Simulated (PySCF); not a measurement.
Geometry (Å), atoms numbered from 1 in this order:
```xyz
14

C    -2.2373    0.2134   -0.5978
C    -1.0761   -0.5309    0.0460
C     0.2460    0.1548   -0.2120
O     0.4083    1.1633   -0.8433
O     1.2488   -0.5229    0.3694
C     2.5511    0.0208    0.2027
H    -2.0928    0.2775   -1.6731
H    -2.2993    1.2251   -0.2059
H    -3.1737   -0.3010   -0.3974
H    -1.0026   -1.5500   -0.3393
H    -1.2076   -0.6023    1.1277
H     3.2286   -0.6470    0.7283
H     2.5982    1.0267    0.6249
H     2.8077    0.0721   -0.8575
```

PySCF 2.14.0 with density-fitted response routines calculation with geometry: GFN2-xTB and shielding tensors at PBE0/pcSseg-1 (GIAO); isolated molecule, fast rotation and ring inversion assumed for equivalent nuclei, relativity neglected, one computed conformer.

List the cross peaks expected in HSQC, COSY and HMBC spectra.

Results:



HSQC (one-bond C–H):
```tsv
δH	δC
3.85 (H12/H13/H14)	53.6 (C6)
2.34 (H10/H11)	30.3 (C2)
1.12 (H7/H8/H9)	10.6 (C1)
```

COSY cross peaks (H two or three bonds apart, from the bond graph; peaks can be absent where the dihedral angle is near 90°):
```tsv
δH	δH
2.34 (H10/H11)	1.12 (H7/H8/H9)
```

HMBC (two and three bonds, from the bond graph):
```tsv
δH	δC
3.85 (H12/H13/H14)	181.2 (C3)
2.34 (H10/H11)	181.2 (C3), 10.6 (C1)
1.12 (H7/H8/H9)	181.2 (C3), 30.3 (C2)
```

δ = σ(ref) − σ, references computed at the same level: ¹H (31.72 ppm), ¹³C (186.93 ppm) vs TMS.

Shifts are as computed. Against solution values, carbons near 30 ppm lie about +3 ppm off and those near 130 ppm about +5 ppm. Of 1211 compounds with measured shifts, 218 miss one by over three times the rms of a fit or turn the order of signals round; such compounds aren't used in these exercises.

Run time: the PBE0/pcSseg-1 NMR shielding run behind this (14 atoms in its input) needed 8.8 s (wall time) on one thread (processor not recorded).
